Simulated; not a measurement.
`CSC1(F)CO1` + HCl → `FC1(Cl)CO1` + CH₃SH  (substitution at a C–S bond)

Gas-phase electronic energies from the program, PBE0-D4/def2-TZVP geometries. CCSD(T)/CBS is the MP2 limit (def2-TZVPP, def2-QZVPP) plus CCSD(T) − MP2 in def2-TZVPP, frozen cores. This one scheme is used for every species. DFT in def2-TZVPP. Each species was taken in one conformer, which may not be the lowest.

`CSC1(F)CO1`:

Z-matrix (Å, degrees):
```
C
S 1 1.802
H 1 1.089 2 110.9
H 1 1.090 2 110.5 3 -123.0
H 1 1.090 2 106.3 3 118.5
C 2 1.769 1 98.6 3 63.2
C 6 1.452 2 122.3 1 141.7
F 6 1.357 2 113.3 1 -67.6
O 6 1.380 2 119.7 1 69.2
H 7 1.086 6 120.3 2 -6.5
H 7 1.086 6 117.8 2 148.7
```

HCl:

Z-matrix (Å, degrees):
```
Cl
H 1 1.279
```

`FC1(Cl)CO1`:

Cartesian coordinates in Å:
```
F 0.919 1.461 0.396
C 0.391 0.233 0.437
Cl 0.257 -0.303 2.092
C -0.506 -0.213 -0.607
O 0.876 -0.646 -0.475
H -0.690 0.444 -1.451
H -1.246 -0.977 -0.392
```

CH₃SH:

Cartesian coordinates in Å:
```
C -0.039 -0.030 -0.489
S 0.564 0.658 1.069
H 0.269 -1.067 -0.613
H 0.418 0.565 -1.280
H -1.122 0.056 -0.571
H -0.090 -0.182 1.885
```

```
        level  ΔE (eV)
      BLYP-D4     0.27
HF/def2-TZVPP     0.20
```

Question: What does CCSD(T)/CBS give? (Estimate.)

Answer: The calculation gave: +0.32 eV. The listed levels differ from it by -0.05, -0.12 eV.

Largest T1 diagnostic among the species: 0.012.

In def2-TZVPP, CCSD(T) changes the Hartree–Fock value by +0.09 eV (the triples alone add +0.01 eV) and MP2 changes it by +0.12 eV. At CCSD(T), def2-SVP lies −0.05 eV from the extrapolated value and def2-TZVPP −0.02 eV.

CCSD(T)/CBS has its own doubt, a few kJ/mol and more with outer-core shells, so smaller differences from it don't rank the levels.

Wall times of runs on species here (2 to 11 atoms): BLYP-D4/def2-TZVPP single point (4 runs), 0.2 to 2.6 s each; CCSD(T)/def2-SVP single point (4 runs), 0.1 to 9.5 s each; MP2/def2-QZVPP single point (2 runs), 19 to 31 s each; PBE0-D4/def2-TZVP vibrational analysis (4 runs), 1.5 s to 3.5 min each. They ran on 2 to 4 threads of various Arm Neoverse and Intel Xeon processors (where recorded). Some hosts were shared with other jobs. The program was a development build.
